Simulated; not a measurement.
Saddle search on CH6N2O2, closed shell by partitioned rational-function steps on PBE0-D4/def2-TZVP gradients, from this start:

```tsv
atom	x (Å)	y (Å)	z (Å)
H1	-0.3136	-1.3418	0.4002
N2	-0.5030	-0.8305	-0.7180
C3	-0.1512	0.4275	-0.6144
O4	-0.3424	1.2274	-1.6747
N5	0.3793	0.8551	0.5179
H6	0.3304	-0.0951	1.2982
O7	0.0624	-1.3019	1.5969
H8	-0.9033	-1.1211	-1.5999
H9	-0.0067	2.1100	-1.4865
H10	0.5455	1.8437	0.6436
H11	0.9024	-1.7733	1.6367
```

| step | energy less the last (meV) | largest force (eV/Å) | curvature followed (eV/Å²) |
| --- | --- | --- | --- |
| 1 | 21.7 | 0.243 | -10.60 |
| 2 | 3.7 | 0.429 | -10.60 |
| 3 | 2.8 | 0.242 | -10.60 |
| 4 | 1.0 | 0.152 | -10.60 |
| 5 | 0.6 | 0.149 | -10.60 |
| 6 | 0.2 | 0.085 | -10.60 |
| 7 | 0.0 | 0.011 | -10.60 |
| 8 | 0.1 | 0.039 | -10.60 |
| 9 | 0.0 | 0.003 | -10.60 |

The search ended at:

| atom | x (Å) | y (Å) | z (Å) |
| --- | --- | --- | --- |
| H1 | -0.2960 | -1.3408 | 0.3390 |
| N2 | -0.5108 | -0.8152 | -0.7184 |
| C3 | -0.1586 | 0.4376 | -0.6186 |
| O4 | -0.3856 | 1.2449 | -1.6648 |
| N5 | 0.4101 | 0.8529 | 0.4956 |
| H6 | 0.3909 | -0.0618 | 1.2591 |
| O7 | 0.0821 | -1.3028 | 1.5900 |
| H8 | -0.9017 | -1.1236 | -1.5914 |
| H9 | 0.0066 | 2.1083 | -1.5027 |
| H10 | 0.5003 | 1.8390 | 0.6665 |
| H11 | 0.8625 | -1.8384 | 1.7457 |

The run behind this (11 atoms in its input) took 20 s of wall time on 4 threads of virtual AMD Turin. Launch command: `dft run in.yaml --threads 4 --pin off --events-out ev --progress --plain --max-ram 9574MiB`. The host was shared, and the program was a development build.
